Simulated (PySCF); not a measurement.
# BH3 (borane) at 6 levels

We compute a comparison of 6 runs (HF/3-21G, HF/def2-SVP, HF/6-311+G**, B3LYP/6-31G*, BP86/cc-pVDZ, PBE0/def2-SVP) of BH3 (borane). 

The results are computed with PySCF 2.14.0.

## 1. The molecule

BH3 has 4 atoms, charge 0, and is taken as a singlet. As SMILES, `B`. Geometry: relaxed at PBE0-D4/def2-TZVP.

Bond lengths: B1–H2 1.193 Å, B1–H3 1.193 Å, B1–H4 1.193 Å. Angles: H2–B1–H3 120.0°, H2–B1–H4 120.0°, H3–B1–H4 120.0°.

## 2. Energy and gradient at HF/3-21G (run 1)

File run.py:

```python
from pyscf import gto, scf

mol = gto.Mole()
mol.atom = '''
B      0.026267    -0.028535    -0.009638
H      1.856089     0.721308     1.074876
H     -0.521942    -2.214381     0.081258
H     -1.255534     1.407657    -1.184669
'''
mol.unit = 'bohr'
mol.spin = 0
mol.verbose = 3
mol.basis = '3-21g'
mol.max_memory = 1860
mol.build()

mf = scf.RHF(mol)
mf.conv_tol = 1e-10
mf.kernel()
if not mf.converged:
    mf = mf.newton().run(mf.mo_coeff, mf.mo_occ)

energy = mf.e_tot
print('E(%s) = %.9f' % ('HF', energy))
grad = mf.nuc_grad_method().kernel()
mf.analyze()
```

On the command line:

```console
$ OMP_NUM_THREADS=1 python run.py
```

The log of the run:

```text
converged SCF energy = -26.2372527420991
E(HF) = -26.237252742
--------------- RHF gradients ---------------
         x                y                z
0 B     0.0000004900     0.0000021507    -0.0000245046
1 H     0.0024051938     0.0009946497     0.0014315058
2 H    -0.0007276704    -0.0028811494     0.0001242457
3 H    -0.0016780135     0.0018843490    -0.0015312469
----------------------------------------------
**** MO energy ****
MO #1   energy= -7.57649981380791  occ= 2
MO #2   energy= -0.705486109186413 occ= 2
MO #3   energy= -0.498636390807313 occ= 2
MO #4   energy= -0.498625560101522 occ= 2
MO #5   energy= 0.07675530539339   occ= 0
MO #6   energy= 0.322305514429622  occ= 0
MO #7   energy= 0.322320368576438  occ= 0
MO #8   energy= 0.345567984757752  occ= 0
MO #9   energy= 0.598727910325793  occ= 0
MO #10  energy= 0.59873216781933   occ= 0
MO #11  energy= 0.68443781897114   occ= 0
MO #12  energy= 0.780009612601327  occ= 0
MO #13  energy= 1.36187362684133   occ= 0
MO #14  energy= 1.42477957907771   occ= 0
MO #15  energy= 1.42479667774983   occ= 0
 ** Mulliken atomic charges  **
charge of    0B =      0.02235
charge of    1H =     -0.00745
charge of    2H =     -0.00745
charge of    3H =     -0.00745
Dipole moment(X, Y, Z, Debye):  0.00009, -0.00005, -0.00020
```

Wall time 1.7 s (1 thread of Intel Xeon at 2.50GHz (Skylake/Cascade Lake), shared host); peak memory 0.12 GiB.

## 3. Energy and forces at HF/def2-SVP (run 2)

File input.py:

```python
# B
from pyscf import gto, scf

molecule = gto.M(
    atom='B 0.013900 -0.015100 -0.005100; H 0.982200 0.381700 0.568800; H -0.276200 -1.171800 0.043000; H -0.664400 0.744900 -0.626900',
    verbose=3,
    max_memory=1860,
    basis='def2-svp',
)

calc0 = scf.RHF(molecule)
calc0.conv_tol = 1e-10
calc0.kernel()
if not calc0.converged:
    calc0 = calc0.newton().run(calc0.mo_coeff, calc0.mo_occ)

etot = calc0.e_tot
print('Final energy', etot)
grad = calc0.nuc_grad_method().kernel()
dip = calc0.dip_moment()
pop, q = calc0.mulliken_pop()
```

On the command line:

```console
$ OMP_NUM_THREADS=1 python input.py
```

The log of the run:

```text
converged SCF energy = -26.370444561617
Final energy -26.370444561617
--------------- RHF gradients ---------------
         x                y                z
0 B    -0.0000001581     0.0000029459    -0.0000243086
1 H    -0.0017962415    -0.0007271040    -0.0010584756
2 H     0.0005310545     0.0021378003    -0.0000843289
3 H     0.0012653451    -0.0014136422     0.0011671130
----------------------------------------------
Dipole moment(X, Y, Z, Debye):  0.00008, -0.00004, -0.00020
 ** Mulliken pop  **
pop of  0 B 1s            1.99219
pop of  0 B 2s            0.81465
pop of  0 B 3s            0.18067
pop of  0 B 2px           0.47901
pop of  0 B 2py           0.67004
pop of  0 B 2pz           0.23220
pop of  0 B 3px           0.12258
pop of  0 B 3py           0.17146
pop of  0 B 3pz           0.05942
pop of  0 B 3dxy          0.01039
pop of  0 B 3dyz          0.00520
pop of  0 B 3dz^2         0.00219
pop of  0 B 3dxz          0.00577
pop of  0 B 3dx2-y2       0.01065
pop of  1 H 1s            0.75134
pop of  1 H 2s            0.31557
pop of  1 H 2px           0.00844
pop of  1 H 2py           0.00274
pop of  1 H 2pz           0.00311
pop of  2 H 1s            0.75133
pop of  2 H 2s            0.31557
pop of  2 H 2px           0.00174
pop of  2 H 2py           0.01201
pop of  2 H 2pz           0.00054
pop of  3 H 1s            0.75135
pop of  3 H 2s            0.31555
pop of  3 H 2px           0.00469
pop of  3 H 2py           0.00604
pop of  3 H 2pz           0.00356
 ** Mulliken atomic charges  **
charge of    0B =      0.24356
charge of    1H =     -0.08119
charge of    2H =     -0.08118
charge of    3H =     -0.08119
```

Run time: 1.8 s. Hardware: 1 thread of Intel Xeon at 2.50GHz (Skylake/Cascade Lake), shared host; peak memory 0.12 GiB.

Runs 3 to 4 aren't shown in full; the table further down has their settings and results.

## 4. Energy and gradient at BP86/cc-pVDZ (run 5)

File input.xyz:

```xyz
4
BH3
B      0.013900    -0.015100    -0.005100
H      0.982200     0.381700     0.568800
H     -0.276200    -1.171800     0.043000
H     -0.664400     0.744900    -0.626900
```

File calc.py:

```python
# B
import pyscf.grad
from pyscf import gto, dft

system = gto.M(
    atom='input.xyz',
    spin=0,
    verbose=3,
    charge=0,
    max_memory=1860,
    basis='cc-pvdz',
)

ks = dft.RKS(system)
ks.xc = 'bp86'
ks.grids.level = 5
ks.conv_tol = 1e-10
ks.kernel()
if not ks.converged:
    ks = ks.newton().run(ks.mo_coeff, ks.mo_occ)

energy = ks.e_tot
print('E = %.10f Eh' % energy)
grad = ks.Gradients().kernel()
ks.analyze()
```

On the command line:

```console
$ OMP_NUM_THREADS=1 python calc.py
```

The log of the run:

```text
converged SCF energy = -26.592998781963
E = -26.5929987820 Eh
--------------- RKS gradients ---------------
         x                y                z
0 B    -0.0000019169     0.0000053164    -0.0000212463
1 H    -0.0076587945    -0.0031309210    -0.0045338268
2 H     0.0022882821     0.0091417251    -0.0003761212
3 H     0.0053721870    -0.0060160555     0.0049310916
----------------------------------------------
**** MO energy ****
MO #1   energy= -6.55354954194445  occ= 2
MO #2   energy= -0.464509579581238 occ= 2
MO #3   energy= -0.311155382697997 occ= 2
MO #4   energy= -0.311146414370355 occ= 2
MO #5   energy= -0.109101777337218 occ= 0
MO #6   energy= 0.103394306857048  occ= 0
MO #7   energy= 0.124823459637648  occ= 0
MO #8   energy= 0.124832610854241  occ= 0
MO #9   energy= 0.229258307318974  occ= 0
MO #10  energy= 0.229261348596038  occ= 0
MO #11  energy= 0.294868501825174  occ= 0
MO #12  energy= 0.329119880151087  occ= 0
MO #13  energy= 0.565667653200594  occ= 0
MO #14  energy= 0.56568407218871   occ= 0
MO #15  energy= 0.607896021811452  occ= 0
MO #16  energy= 0.607902436736193  occ= 0
MO #17  energy= 0.619933317162058  occ= 0
MO #18  energy= 0.983177039981788  occ= 0
MO #19  energy= 1.08254861378056   occ= 0
MO #20  energy= 1.08261581146403   occ= 0
MO #21  energy= 1.24640197226029   occ= 0
MO #22  energy= 1.45792498886322   occ= 0
MO #23  energy= 1.61585124135463   occ= 0
MO #24  energy= 1.61589083068975   occ= 0
MO #25  energy= 1.92599714866465   occ= 0
MO #26  energy= 1.92607358832032   occ= 0
MO #27  energy= 2.15550033883558   occ= 0
MO #28  energy= 2.23389936910008   occ= 0
MO #29  energy= 2.23391827629267   occ= 0
 ** Mulliken atomic charges  **
charge of    0B =     -0.04853
charge of    1H =      0.01618
charge of    2H =      0.01618
charge of    3H =      0.01618
Dipole moment(X, Y, Z, Debye):  0.00006, -0.00002, -0.00015
```

Run time: 6.9 s. Hardware: 1 thread of Intel Xeon at 2.50GHz (Skylake/Cascade Lake), shared host; peak memory 0.35 GiB.

## 5. Energy and gradient at PBE0/def2-SVP (run 6)

File job.py:

```python
# B
import pyscf.grad
from pyscf import gto, dft

mol = gto.M(
    atom='''
B      0.026267    -0.028535    -0.009638
H      1.856089     0.721308     1.074876
H     -0.521942    -2.214381     0.081258
H     -1.255534     1.407657    -1.184669
''',
    max_memory=1860,
    verbose=4,
    basis='def2-svp',
    charge=0,
    unit='bohr',
)

ks = dft.RKS(mol, xc='pbe0')
ks.grids.level = 5
ks.conv_tol = 1e-10
ks.kernel()
if not ks.converged:
    ks = ks.newton().run(ks.mo_coeff, ks.mo_occ)

e_tot = ks.e_tot
print('Final energy', e_tot)
grad = ks.Gradients().kernel()
dip = ks.dip_moment()
pop, q = ks.mulliken_pop()
```

On the command line:

```console
$ OMP_NUM_THREADS=1 python job.py
```

The log of the run:

```text
PySCF version 2.14.0

[INPUT] num. atoms = 4
[INPUT] num. electrons = 8
[INPUT] charge = 0
[INPUT] spin (= nelec alpha-beta = 2S) = 0
[INPUT] symmetry False subgroup None
[INPUT] Mole.unit = bohr
[INPUT] Symbol           X                Y                Z      unit          X                Y                Z       unit  Magmom
[INPUT]  1 B      0.013899897799  -0.015100071714  -0.005100209959 AA    0.026267000000  -0.028535000000  -0.009638000000 Bohr   0.0
[INPUT]  2 H      0.982200000239   0.381699755654   0.568799883765 AA    1.856089000000   0.721308000000   1.074876000000 Bohr   0.0
[INPUT]  3 H     -0.276199811822  -1.171799961494   0.042999881805 AA   -0.521942000000  -2.214381000000   0.081258000000 Bohr   0.0
[INPUT]  4 H     -0.664399980335   0.744900005192  -0.626899837283 AA   -1.255534000000   1.407657000000  -1.184669000000 Bohr   0.0

nuclear repulsion = 7.41883889591473
number of shells = 15
number of NR pGTOs = 45
number of NR cGTOs = 29
basis = def2-svp
ecp = {}

[... 44 lines left out ...]
converged SCF energy = -26.5349776916941
Final energy -26.534977691694102
[... 7 lines left out ...]
1 H    -0.0050688463    -0.0020693877    -0.0029987471
2 H     0.0015123488     0.0060479838    -0.0002473947
3 H     0.0035581018    -0.0039832528     0.0032681662
----------------------------------------------
Dipole moment(X, Y, Z, Debye):  0.00007, -0.00003, -0.00016
 ** Mulliken pop  **
pop of  0 B 1s            1.98845
pop of  0 B 2s            0.86552
pop of  0 B 3s            0.25343
pop of  0 B 2px           0.49802
pop of  0 B 2py           0.69664
pop of  0 B 2pz           0.24142
pop of  0 B 3px           0.14066
pop of  0 B 3py           0.19676
pop of  0 B 3pz           0.06819
pop of  0 B 3dxy          0.00656
pop of  0 B 3dyz          0.00324
pop of  0 B 3dz^2         0.00115
pop of  0 B 3dxz          0.00308
pop of  0 B 3dx2-y2       0.00669
pop of  1 H 1s            0.73834
pop of  1 H 2s            0.25884
pop of  1 H 2px           0.00715
pop of  1 H 2py           0.00303
pop of  1 H 2pz           0.00271
pop of  2 H 1s            0.73834
pop of  2 H 2s            0.25884
pop of  2 H 2px           0.00200
pop of  2 H 2py           0.01016
pop of  2 H 2pz           0.00074
pop of  3 H 1s            0.73835
pop of  3 H 2s            0.25882
pop of  3 H 2px           0.00427
pop of  3 H 2py           0.00557
pop of  3 H 2pz           0.00306
 ** Mulliken atomic charges  **
charge of    0B =      0.03020
charge of    1H =     -0.01007
charge of    2H =     -0.01007
charge of    3H =     -0.01007
```

Run time: 6.6 s. Hardware: 1 thread of Intel Xeon at 2.50GHz (Skylake/Cascade Lake), shared host; peak memory 0.35 GiB.

## 6. Overview of the runs

| run | level | Cartesian functions | integration grid | energy (Eh) | dipole moment (D) | HOMO energy (eV) | LUMO energy (eV) | wall time |
| --- | --- | --- | --- | --- | --- | --- | --- | --- |
| 1 | HF/3-21G | no | – | -26.237253 | 0.00 | -13.57 | 2.09 | 1.7 s |
| 2 | HF/def2-SVP | no | – | -26.370445 | 0.00 | -13.55 | 1.86 | 1.8 s |
| 3 | HF/6-311+G** | no | – | -26.397010 | 0.00 | -13.54 | 1.01 | 2 s |
| 4 | B3LYP/6-31G* (Cartesian functions) | yes | 5 | -26.613000 | 0.00 | -9.56 | -1.78 | 6.3 s |
| 5 | BP86/cc-pVDZ | no | 5 | -26.592999 | 0.00 | -8.47 | -2.97 | 6.9 s |
| 6 | PBE0/def2-SVP | no | 5 | -26.534978 | 0.00 | -9.88 | -1.87 | 6.6 s |

## 7. Results

```
                       quantity         value
            run 6: total energy  -26.53498 Eh
           run 6: dipole moment        0.00 D
             run 6: HOMO energy      -9.88 eV
             run 6: LUMO energy      -1.87 eV
           run 6: HOMO–LUMO gap       8.00 eV
run 6: largest force on an atom    0.322 eV/Å
```

In words: The HOMO–LUMO gap runs from 5.50 eV (BP86/cc-pVDZ) to 15.66 eV (HF/3-21G). The two ends differ in method and basis. Totals of different functionals can't be ranked against each other. All runs together took 25 s, the longest 6.9 s.
